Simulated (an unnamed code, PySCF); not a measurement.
System: CHO, net charge 0, doublet state. It need not be the lowest isomer of its formula. SMILES: [C-]=[OH+]
Structure (B3LYP-D3(BJ)/def2-TZVP (unnamed code) minimum search):
```
O
C 1 1.2674
H 1 0.9900 2 115.15
```
Charge 0, spin multiplicity 2.


Wanted: enthalpy of formation at 298 K (from the atomisation energy, B3LYP-D3(BJ)/def2-TZVP harmonic zero-point and thermal terms from PySCF, and the atoms' enthalpies of formation in the G2/97 table; no spin-orbit terms, and no core term in the frozen-core levels), in kcal/mol. Cores are frozen in the correlated levels unless marked. Open shells are spin-unrestricted. Spin-orbit coupling is left out. Non-relativistic. The coupled-cluster limit lacks core correlation, which all-electron functionals hold. Basis-set limits of correlation are two-point, X^-3; Hartree-Fock from the larger set. [CCSD(T)-MP2]/basis is that difference in the basis named.

| level | program | enthalpy of formation at 298 K (kcal/mol) | minus last row |
|---|---|---|---|
| HF/aug-cc-pVTZ | unnamed code | 139.0 | 86.8 |
| PBE0/def2-TZVP | unnamed code | 51.0 | -1.2 |
| PBE0/def2-QZVPP | unnamed code | 50.0 | -2.2 |
| PW6B95/def2-TZVPD | PySCF | 51.0 | -1.2 |
| B2GP-PLYP-D4/def2-TZVPD | unnamed code + dftd4 | 56.1 | 3.9 |
| RI-MP2/CBS(aug-cc-pVTZ,aug-cc-pVQZ)+[CCSD(T)-MP2]/aug-cc-pVQZ | unnamed code | 52.2 | 0.0 |
| CCSD(T)/CBS(aug-cc-pVTZ,aug-cc-pVQZ) | unnamed code | 52.2 | 0.0 |
